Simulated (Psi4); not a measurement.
# BSiH5 (boranylsilane) at CAM-B3LYP/6-311+G(d,p) (ints tolerance 1e-10, sweep point 5)

What is the vertical electron affinity of BSiH5 (boranylsilane) at CAM-B3LYP/6-311+G** (ints tolerance 1e-10, sweep point 5)? 

The results are computed with Psi4 1.11.

4 further runs of the same task are left out: 4 set aside as unsound or not needed.

## (1) The structure to begin with

The species is BSiH5 (7 atoms), meant as a singlet with charge 0. SMILES: `B[SiH3]`. Geometry: relaxed at PBE0-D4/def2-TZVP.

Bond lengths: B1–Si2 2.010 Å, B1–H3 1.196 Å, B1–H4 1.195 Å, Si2–H5 1.492 Å, Si2–H6 1.492 Å, Si2–H7 1.487 Å. Angles: B1–Si2–H5 108.8°, B1–Si2–H6 108.8°, B1–Si2–H7 115.1°, Si2–B1–H3 118.9°, Si2–B1–H4 123.6°, H5–Si2–H6 107.3°, H5–Si2–H7 108.3°, H6–Si2–H7 108.3°, H3–B1–H4 117.5°.

## (2) The energy at CAM-B3LYP/6-311+G(d,p) (ints tolerance 1e-10, sweep point 5)

Input file input.in:

```
memory 1.6 GB

molecule m {
  0 1
  B     -0.043200    -1.189000     0.204300
  Si     0.089100     0.785300    -0.148500
  H     -1.126000    -1.690600     0.290100
  H      0.906400    -1.902500     0.335400
  H     -0.616000     1.093400    -1.427200
  H     -0.623600     1.516700     0.939600
  H      1.474500     1.318800    -0.239500
  symmetry c1
}

set {
  basis 6-311+G**
  reference rks
  puream true
  scf_type direct
  dft_radial_points 99
  dft_spherical_points 590
  ints_tolerance 1e-10
  maxiter 60
}

energy_value = energy('cam-b3lyp')
```

Command:

```sh
$ psi4 -i input.in -o input.out -n 1
```

input.out:

```text
[...]
  Running in c1 symmetry.
[...]
  Nuclear repulsion =   47.564448936710967
[...]
  Multiplicity = 1
[...]
  Nalpha       = 12
  Nbeta        = 12
[...]
    Number of basis functions: 82
[...]
   @DF-RKS iter   1:  -317.22554154812337   -6.80376e-01   4.55779e-03 DIIS/ADIIS
[...]
   @RKS iter   9:  -317.28832134472191   -5.59533e-09   1.88432e-07 DIIS
[...]
    Orbital Energies [Eh]
    ---------------------
    Doubly Occupied:
       1A    -66.156287     2A     -6.841723     3A     -5.335440
       4A     -3.694093     5A     -3.693831     6A     -3.692851
       7A     -0.638741     8A     -0.555668     9A     -0.438648
      10A     -0.411731    11A     -0.395981    12A     -0.362356
[...]
  @RKS Final Energy:  -317.28832134472191
   => Energetics <=
    Nuclear Repulsion Energy =             47.5644489367109671
    One-Electron Energy =                -531.5388333514040369
    Two-Electron Energy =                 186.6569394355025224
    DFT Exchange-Correlation Energy =     -19.9708763655313675
    Empirical Dispersion Energy =           0.0000000000000000
    VV10 Nonlocal Energy =                  0.0000000000000000
    Total Energy =                       -317.2883213447219077
[...]
 Multipole Moments:
 ------------------------------------------------------------------------------------
     Multipole            Electronic (a.u.)      Nuclear  (a.u.)        Total (a.u.)
 ------------------------------------------------------------------------------------
 L = 1.  Multiply by 2.5417464519 to convert [e a0] to [Debye]
 Dipole X            :          0.1241362           -0.1158999            0.0082364
 Dipole Y            :         -0.8407111            0.6794414           -0.1612698
 Dipole Z            :          0.1510043           -0.1220477            0.0289567
 Magnitude           :                                                    0.1640557
[...]
```

It took 9.6 s on 1 thread of Intel Xeon 6975P-C (Granite Rapids), shared host; peak memory 1.1 GiB.

## (3) The doublet anion at the same level

Input file bh5si.inp:

```
memory 1.6 GB

molecule {
  -1 2
  B     -0.043200    -1.189000     0.204300
  Si     0.089100     0.785300    -0.148500
  H     -1.126000    -1.690600     0.290100
  H      0.906400    -1.902500     0.335400
  H     -0.616000     1.093400    -1.427200
  H     -0.623600     1.516700     0.939600
  H      1.474500     1.318800    -0.239500
  units angstrom
  symmetry c1
}

set basis 6-311+G**
set reference uks
set puream true
set scf_type direct
set dft_radial_points 99
set dft_spherical_points 590
set ints_tolerance 1e-10
set maxiter 100

energy("cam-b3lyp")
```

Command:

```sh
$ psi4 -n 1 bh5si.inp bh5si.out
```

bh5si.out:

```text
[...]
  Running in c1 symmetry.
[...]
  Nuclear repulsion =   47.564448936710967
[...]
  Multiplicity = 2
[...]
  Nalpha       = 13
  Nbeta        = 12
[...]
    Number of basis functions: 82
[...]
   @DF-UKS iter   1:  -317.08404650867055   -5.38881e-01   7.12678e-03 DIIS/ADIIS
[...]
   @UKS iter  12:  -317.30882796950550   -4.46028e-09   1.32962e-07 DIIS
[...]
   @S^2 Observed:                7.529827879E-01
[...]
    Orbital Energies [Eh]
    ---------------------
    Alpha Occupied:
       1A    -65.961526     2A     -6.563975     3A     -5.139035
       4A     -3.498313     5A     -3.497984     6A     -3.495304
       7A     -0.435168     8A     -0.333364     9A     -0.235954
      10A     -0.229135    11A     -0.177598    12A     -0.136361
      13A      0.008627
    Alpha Virtual:
      14A      0.152956    15A      0.180176    16A      0.182786
      17A      0.184915    18A      0.203257    19A      0.208535
      20A      0.216726    21A      0.251044    22A      0.266257
      23A      0.283025    24A      0.308828    25A      0.358101
[...]
  @UKS Final Energy:  -317.30882796950550
   => Energetics <=
    Nuclear Repulsion Energy =             47.5644489367109671
    One-Electron Energy =                -536.5990971932623097
    Two-Electron Energy =                 191.8075176304880642
    DFT Exchange-Correlation Energy =     -20.0816973434421868
    Empirical Dispersion Energy =           0.0000000000000000
    VV10 Nonlocal Energy =                  0.0000000000000000
    Total Energy =                       -317.3088279695055007
[...]
 Multipole Moments:
 ------------------------------------------------------------------------------------
     Multipole            Electronic (a.u.)      Nuclear  (a.u.)        Total (a.u.)
 ------------------------------------------------------------------------------------
 L = 1.  Multiply by 2.5417464519 to convert [e a0] to [Debye]
 Dipole X            :          0.2596238           -0.1158999            0.1437240
 Dipole Y            :          0.9203148            0.6794414            1.5997562
 Dipole Z            :         -0.1635924           -0.1220477           -0.2856400
 Magnitude           :                                                    1.6314002
[...]
```

Wall time 18 s (1 thread of Intel Xeon 6975P-C (Granite Rapids), shared host); peak memory 1.1 GiB.

## (4) Summary of results

At CAM-B3LYP/6-311+G** (ints tolerance 1e-10, sweep point 5):

| quantity | value |
| --- | --- |
| singlet BSiH5: total energy | -317.28832 Eh |
| singlet BSiH5: dipole moment | 0.42 D |
| singlet BSiH5: HOMO energy | -9.86 eV |
| singlet BSiH5: LUMO energy | -1.35 eV |
| singlet BSiH5: HOMO–LUMO gap | 8.51 eV |
| doublet anion: total energy | -317.30883 Eh |
| doublet anion: HOMO energy (highest over α and β) | 0.23 eV |
| doublet anion: LUMO energy (lowest over α and β) | 4.16 eV |
| doublet anion: ⟨S²⟩ | 0.753 |
| vertical electron affinity (to the doublet anion) | 0.558 eV |

In words: At fixed nuclei the extra electron is bound by 0.56 eV (12.9 kcal/mol). The HOMO (doublet anion) lies at positive energy, 0.23 eV; only total energies tell whether the electron is bound.
